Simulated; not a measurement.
# Worked example: vertical energy of the triplet above the singlet of C3H3NO (isoxazole)

C3H3NO: 8 atoms, total charge 0, spin state singlet. SMILES: `c1cnoc1`. The shape is that of a PBE0-D4/def2-TZVP optimisation.

Both states at this one shape; open shells run unrestricted unless said. 1 Eh = 27.2114 eV.

| level | program | singlet C3H3NO (Eh) | triplet C3H3NO (Eh) |
| --- | --- | --- | --- |
| HSE06/def2-SVP | unnamed code | -245.563752 | -245.399305 |
| PBE-QIDH/def2-SVP, 5 core orbitals frozen | unnamed code | -245.466290 | -245.294549 |

Work out the vertical gap, second state less first, at each level.


1. HSE06/def2-SVP: -245.399305 − (-245.563752) = 0.164447 Eh = 4.47 eV.
2. PBE-QIDH/def2-SVP: -245.294549 − (-245.466290) = 0.171741 Eh = 4.67 eV.

No measured value is set beside it here; the levels span 4.47 to 4.67 eV. The reference of the second state is spin-contaminated at PBE-QIDH/def2-SVP (⟨S²⟩ = 2.10).

Run times: 4 timed runs behind this (inputs of 8 atoms) needed 3.9 to 13 s of wall time each, on one thread of Intel Xeon 6975P-C (Granite Rapids). The hosts were shared, so the times are rough. The program was a development build.
